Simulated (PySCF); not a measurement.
Job for PySCF: R-HF/STO-3G on C2H2 (SMILES C#C), a point of a bond scan (R = 1.616 Å).

```python
from pyscf import gto, scf, dft, mp
from pyscf.data.elements import chemcore

mol = gto.M(
    atom='''
    C    -0.00000000   -0.00000000   -0.59839536
    C     0.00000000    0.00000000    1.01727211
    H    -0.00000000   -0.00000000   -1.66106504
    H     0.00000000    0.00000000    2.07994179
    ''',
    basis='sto-3g',
    charge=0, spin=0, verbose=3, max_memory=1800)
mf = scf.RHF(mol)
mf.conv_tol = 1e-8
mf.max_cycle = 100
mf.kernel()
if not mf.converged:
    mf = mf.newton().run(mf.mo_coeff, mf.mo_occ)
```

Output:

```
converged SCF energy = -75.5657903674377
```

The calculation finished and met its thresholds.

Cost: roughly 0.03 core-seconds.
